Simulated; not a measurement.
Someone proposes this structure and relaxes it. [CH3O]+ (intended: SMILES C=[OH+]), torsions set: H3-C1-O2-H5 = 120 deg.

```xyz
5

C     -0.3598     0.0842     0.1501
O      0.7641    -0.3967     0.1501
H     -1.2052    -0.6188     0.1845
H     -0.5871     1.1583     0.1205
H      1.3882    -0.2272    -0.6051
```
Charge +1, spin multiplicity 1.

Calculation: frozen-core CCSD(T)/def2-TZVP, restricted.

After 9 energy evaluations the energy has fallen by 22.0 kcal/mol and the intended bonds are there. The end point (Cs): minimum. The set torsions now read -180°.

Final geometry:
```xyz
5

C     -0.3964     0.0362     0.1010
O      0.6743    -0.5726    -0.1173
H     -1.2430    -0.5861     0.3913
H     -0.4669     1.1218     0.0037
H      1.4321     0.0005    -0.3786
```

Bonds are judged by distance (1.2 times the sum of covalent radii, 1.32 for bridging hydrogen, 1.5 where pieces are held stiffly; atoms across a flat four-ring of two O, N, S or halogen bridges, and doubly bridged s-block atoms, are not joined).
